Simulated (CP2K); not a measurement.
# H2O3 (trioxidane) at PM3

Aim: the vertical ionisation energy of H2O3 (trioxidane) at PM3, from 2 runs. 

The results are computed with CP2K 2026.2.

3 further runs of the same task are left out: 3 that didn't finish.

### Step 1. Starting point

The species is H2O3 (5 atoms), meant as a singlet with charge 0. As SMILES, `OOO`. Geometry: relaxed at PBE0-D4/def2-TZVP. This is a higher conformer, about 11 kJ/mol above the lowest found by a separate search.

Bond lengths: O1–O2 1.403 Å, O2–O3 1.403 Å, O1–H4 0.968 Å, O3–H5 0.968 Å. Angles: O1–O2–O3 108.0°, O2–O1–H4 102.8°, O2–O3–H5 102.8°.

### Step 2. The energy at PM3

The input, mol.inp:

```
&GLOBAL
 PROJECT mol
 RUN_TYPE ENERGY
 PRINT_LEVEL MEDIUM
&END GLOBAL

&FORCE_EVAL
 METHOD QUICKSTEP
 &DFT
  CHARGE 0
  MULTIPLICITY 1
  # Quickstep
  &QS
   METHOD PM3
   EPS_DEFAULT 1.0E-10
   &SE
    &COULOMB
     CUTOFF [angstrom] 50
     RC_RANGE [angstrom] 0
    &END COULOMB
    &EXCHANGE
     CUTOFF [angstrom] 50
     RC_RANGE [angstrom] 0
    &END EXCHANGE
   &END SE
  &END QS
  &POISSON
   PERIODIC NONE
   POISSON_SOLVER ANALYTIC
  &END POISSON
  &SCF
   SCF_GUESS ATOMIC
   EPS_SCF 1.0E-06
   MAX_SCF 40
   &OT ON
    MINIMIZER DIIS
    PRECONDITIONER FULL_ALL
   &END OT
   &OUTER_SCF
    EPS_SCF 1.0E-06
    MAX_SCF 8
   &END OUTER_SCF
  &END SCF
  # extra output
  &PRINT
   &MOMENTS
    PERIODIC F
    REFERENCE COM
    MAX_MOMENT 1
   &END MOMENTS
   &MO_CUBES
    NLUMO 1
    NHOMO -1
    WRITE_CUBE F
   &END MO_CUBES
   &HIRSHFELD OFF
   &END HIRSHFELD
  &END PRINT
 &END DFT
 # structure
 &SUBSYS
  &CELL
   ABC [angstrom] 12.5 11.5 11.5
   PERIODIC NONE
  &END CELL
  &COORD
   SCALED T
   O    0.42537960   0.43555783   0.48359522
   O    0.49215320   0.49263522   0.56327957
   O    0.59669240   0.49061174   0.51900478
   H    0.39801240   0.49887696   0.43672043
   H    0.60198760   0.56444217   0.47891174
  &END COORD
 &END SUBSYS
&END FORCE_EVAL
```

Run with:

```console
OMP_NUM_THREADS=1 cp2k.psmp mol.inp > mol.out
```

What it wrote:

```text
CP2K| version string:                                       CP2K version 2026.2
[...]
 GLOBAL| Method name                                                        CP2K
[...]
 GLOBAL| Run type                                                         ENERGY
[...]
                             - Atoms:                                          5
[...]
                             - Spherical basis functions:                     14
[...]
 Number of electrons:                                                         20
[...]
     1 OT DIIS     0.15E+00    0.0     0.49352041       -29.9776433851 -3.00E+01
[...]
     5 OT DIIS     0.15E+00    0.0     0.00000045       -33.3474656962 -1.38E-10
  *** SCF run converged in     5 steps ***
  Core-core repulsion energy [eV]:                           1136.44441232602389
  Core Hamiltonian energy [eV]:                             -1481.80085908267779
  Two-electron integral energy [eV]:                        -1124.14848589377902
  Electronic energy [eV]:                                   -2043.87510202956719
  Total energy [eV]:                                         -907.43068970354341
  Atomic reference energy [eV]:                               906.44014169944126
  Heat of formation [kcal/mol]:                               -22.84258143820386
[...]
 SE_DIPOLE| Moment [Debye]          0.39308409      -2.33870405       1.56777999
 SE_DIPOLE| Derivative [a.u.]       0.00000000       0.00000000       0.00000000
 *** WARNING in qs_scf_post_se.F:140 :: Printing of MO cube files not ***
 *** implemented for Semi-Empirical method.                           ***
 ENERGY| Total FORCE_EVAL ( QS ) energy [hartree]            -33.347465696233144
[...]
```

It took 0.58 s on 1 thread of Arm Neoverse V1, shared host.

### Step 3. The doublet cation at the same level

The input, mol.inp:

```
&GLOBAL
   PROJECT mol
   RUN_TYPE ENERGY
   PRINT_LEVEL MEDIUM
&END GLOBAL

&FORCE_EVAL
   METHOD Quickstep
   &DFT
      CHARGE 1
      MULTIPLICITY 2
      UKS T
      # Quickstep
      &QS
         METHOD PM3
         EPS_DEFAULT 1.0E-10
         &SE
            &COULOMB
               CUTOFF [angstrom] 50
               RC_RANGE [angstrom] 0
            &END COULOMB
            &EXCHANGE
               CUTOFF [angstrom] 50
               RC_RANGE [angstrom] 0
            &END EXCHANGE
         &END SE
      &END QS
      &POISSON
         PERIODIC NONE
         POISSON_SOLVER ANALYTIC
      &END POISSON
      # self-consistent field
      &SCF
         SCF_GUESS ATOMIC
         EPS_SCF 1.0E-06
         MAX_SCF 40
         &OT ON
            MINIMIZER DIIS
            PRECONDITIONER FULL_ALL
         &END OT
         &OUTER_SCF
            EPS_SCF 1.0E-06
            MAX_SCF 8
         &END OUTER_SCF
      &END SCF
      &PRINT
         &MOMENTS
            PERIODIC F
            REFERENCE COM
            MAX_MOMENT 1
         &END MOMENTS
         &MO_CUBES
            NLUMO 1
            NHOMO -1
            WRITE_CUBE F
         &END MO_CUBES
         &HIRSHFELD OFF
         &END HIRSHFELD
      &END PRINT
   &END DFT
   # atoms, cell and kinds
   &SUBSYS
      &CELL
         ABC [angstrom] 12.5 11.5 11.5
         PERIODIC NONE
      &END CELL
      &COORD
         SCALED T
         O    0.42537960   0.43555783   0.48359522
         O    0.49215320   0.49263522   0.56327957
         O    0.59669240   0.49061174   0.51900478
         H    0.39801240   0.49887696   0.43672043
         H    0.60198760   0.56444217   0.47891174
      &END COORD
   &END SUBSYS
&END FORCE_EVAL
```

Run with:

```console
OMP_NUM_THREADS=1 cp2k.psmp mol.inp > mol.out
```

What it wrote:

```text
CP2K| version string:                                       CP2K version 2026.2
[...]
 GLOBAL| Method name                                                        CP2K
[...]
 GLOBAL| Run type                                                         ENERGY
[...]
                             - Atoms:                                          5
[...]
                             - Spherical basis functions:                     14
[...]
 Number of electrons:                                                         10
[...]
     1 OT DIIS     0.15E+00    0.0     0.24170963       -29.5864279787 -2.96E+01
[...]
     8 OT DIIS     0.15E+00    0.0     0.00000070       -32.9158272245 -1.08E-09
  *** SCF run converged in     8 steps ***
  Core-core repulsion energy [eV]:                           1136.44441232602389
  Core Hamiltonian energy [eV]:                             -1423.74615802764288
  Two-electron integral energy [eV]:                        -1216.76692771800003
  Electronic energy [eV]:                                   -2032.12962188664278
  Total energy [eV]:                                         -895.68520956061889
  Atomic reference energy [eV]:                               906.44014169944126
  Heat of formation [kcal/mol]:                               248.01464666629505
[...]
 SE_DIPOLE| Moment [Debye]          0.68858556      -3.21555322       1.37682127
 SE_DIPOLE| Derivative [a.u.]       0.00000000       0.00000000       0.00000000
 *** WARNING in qs_scf_post_se.F:140 :: Printing of MO cube files not ***
 *** implemented for Semi-Empirical method.                           ***
 ENERGY| Total FORCE_EVAL ( QS ) energy [hartree]            -32.915827224450879
[...]
```

Run time: 0.95 s. Hardware: 1 thread of Arm Neoverse V1, shared host.

### Step 4. Summary of results

At PM3:

```
                                          quantity           value
                        singlet H2O3: total energy    -33.34747 Eh
                       singlet H2O3: dipole moment          2.84 D
                   singlet H2O3: heat of formation  -22.8 kcal/mol
                      doublet cation: total energy    -32.91583 Eh
                 doublet cation: heat of formation  248.0 kcal/mol
vertical ionisation energy (to the doublet cation)       11.745 eV
```

**Reading.** Removing an electron at fixed nuclei costs 11.75 eV (1133 kJ/mol).
